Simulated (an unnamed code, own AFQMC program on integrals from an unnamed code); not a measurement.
Two steps: the unnamed code writes the Fock matrix and Cholesky factors of the valence space, and afqmc projects on them the lowest state that overlaps trial and start.

```yaml
crystal:
  periodic: [false, false, false]
  atoms:
    - {symbol: C, position_ang: [-1.338408, 0.066436, -1.254421]}
    - {symbol: N, position_ang: [-0.123151, 0.812919, -0.899005]}
    - {symbol: Al, position_ang: [0.599231, 0.524701, 0.981105]}
    - {symbol: C, position_ang: [1.001254, -1.374311, 1.163600]}
    - {symbol: Cl, position_ang: [2.250127, 1.887680, 0.825415]}
    - {symbol: Cl, position_ang: [-1.082515, 1.308175, 2.065249]}
    - {symbol: H, position_ang: [-2.116848, 0.300326, -0.516125]}
    - {symbol: H, position_ang: [-1.699676, 0.316205, -2.262791]}
    - {symbol: H, position_ang: [-1.127826, -1.010083, -1.203588]}
    - {symbol: H, position_ang: [-0.291123, 1.820501, -0.962284]}
    - {symbol: H, position_ang: [0.632779, 0.624108, -1.561653]}
    - {symbol: H, position_ang: [0.099515, -2.007624, 1.122503]}
    - {symbol: H, position_ang: [1.479005, -1.567172, 2.138822]}
    - {symbol: H, position_ang: [1.704837, -1.731162, 0.392172]}
basis:
  gaussian: {orbitals: def2-SVP}
magnetization: {spin_polarized: false}
correlation: {method: ccsd_t, electrons: outside_noble_gas, hamiltonian_folder: ham}
```

```sh
$ dft run in.yaml --threads 1 --pin off --events-out ev --progress --plain --max-ram 24576MiB --backend cuda --devices 0, --max-vram 18GiB
```

Options of the walk:

```
--method phaseless --trial cisd --walkers 1300 --populations 20 --least-time 60 --time-step 0.005 --steps-per-block 50 --equilibration-blocks 28 --max-blocks 4000 --target-error 0.00037 --factor-cut 1e-05 --seed 3853 --release-times 0.21,0.42,0.63,0.9 --release-step 0.03 --release-every 5 --taylor-order 6
```

Times are imaginary, in 1/Eh. The walk had a cap of 357 s. With eight or more populations the least sampling time is a fifth of least-time, and the error comes from their spread.

afqmc prints:

```
orbitals 118  electrons 19 19  factors 1001 of 1330
reference energy -1295.50597271 Eh
CCSD correlation -0.87009494 Eh in 11 cycles, weight of the determinant in the CISD state 0.7498
energy of the start -1296.376061 Eh
 block  time / (1/Eh)  mean weight  energy / Eh
     1     0.250  0.9997  -1296.328170
     2     0.500  1.0006  -1296.347234
     3     0.750  1.0002  -1296.365282
     4     1.000  1.0006  -1296.375757
     5     1.250  1.0004  -1296.383354
     7     1.750  0.9999  -1296.391898
     9     2.250  0.9997  -1296.393609
    13     3.250  0.9996  -1296.399926
    21     5.250  1.0006  -1296.396594
    29     7.250  0.9996  -1296.398361
    37     9.250  1.0000  -1296.402705
    45    11.250  0.9989  -1296.397592
    53    13.250  0.9999  -1296.400438
    61    15.250  0.9996  -1296.392777
    69    17.250  1.0012  -1296.399087
    77    19.250  1.0002  -1296.395729
    85    21.250  1.0007  -1296.399448
    93    23.250  1.0008  -1296.402136
    97    24.250  1.0000  -1296.404699
   101    25.250  0.9996  -1296.402936
   109    27.250  0.9997  -1296.395267
   117    29.250  0.9987  -1296.402292
   125    31.250  0.9989  -1296.398210
   133    33.250  0.9987  -1296.399001
   141    35.250  1.0011  -1296.396557
   149    37.250  0.9992  -1296.395069
   157    39.250  1.0005  -1296.400720
   161    40.250  1.0002  -1296.400030
error from the spread of 20 populations
released: time / (1/Eh)  energy / Eh  error  mean overlap
  0.21  -1296.399111  0.000664  0.9979
  0.42  -1296.399594  0.000857  0.9977
  0.63  -1296.398996  0.000648  0.9995
  0.90  -1296.399576  0.000842  1.0026
energy -1296.399169 +/- 0.000395 Eh
(rows thinned)
```

The run passed its tests (sampling time, drift between the halves within three errors, error under three times the target), which doesn't prove that it has relaxed, ending at its cap on processor time.

Against this walk (error 10.8 meV) on the same determinant: CCSD(T) 68.4 meV higher. The error is statistical and leaves out the bias of the constraint. Released to 0.63 1/Eh the energy moves by 5 ± 21 meV (both errors), within twice the noise.

Cautions: constraint bias not in the error; error above the target (10.8 against 10.1 meV).

The walk took 6 min on 1 × NVIDIA H100 80GB HBM3 with 2 threads of AMD EPYC 7R13 Processor (Zen 3) (shared host) (the card was shared). The log's last line is the phaseless energy.
